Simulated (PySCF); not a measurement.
Q: Give a GFN2-xTB geometry of `Clc1nccs1` (2-chlorothiazole).

A: 
```
atom  x, y, z in Å
Cl1    2.9432    0.1694    0.4880
C2     1.2772    0.0970    0.2254
N3     0.6482   -0.9706   -0.1016
C4    -0.6779   -0.7406   -0.2475
C5    -1.0763    0.5374   -0.0252
S6     0.2692    1.5275    0.3907
H7    -1.3127   -1.5626   -0.5207
H8    -2.0618    0.9519   -0.0782
```

Any rigid rotation of these coordinates is as good. Atoms count from 1 in this order. The C–N distances run from 1.282 Å (C2–N3, aromatic) to 1.354 Å (N3–C4, aromatic), a spread of 0.072 Å. The 6 heavy atoms lie in one plane (0.000 Å rms). The 5-membered ring C2–N3–C4–C5–S6 has internal angles of 87.6° to 115.5° (sum 540°, against 540° for a flat polygon); it is planar, 0.00 Å rms from its mean plane, widest ring torsion 0°. The C–S distances run from 1.721 Å (C5–S6, aromatic) to 1.758 Å (C2–S6, aromatic), a spread of 0.037 Å.

Bonds between heavy atoms (Å): Cl1–C2 1.688, C2–N3 1.282, N3–C4 1.354, C4–C5 1.357, C5–S6 1.721, C2–S6 1.758.

Computed geometry: GFN2-xTB, gas phase.

Point group: Cs (tolerance 0.08 Å). No GFN2-xTB frequencies stand behind this structure, so it isn't proved a minimum.

Run time: the PBE0/pcSseg-1 NMR shielding run behind this (8 atoms in its input) took 9.4 s on one thread (processor not recorded).
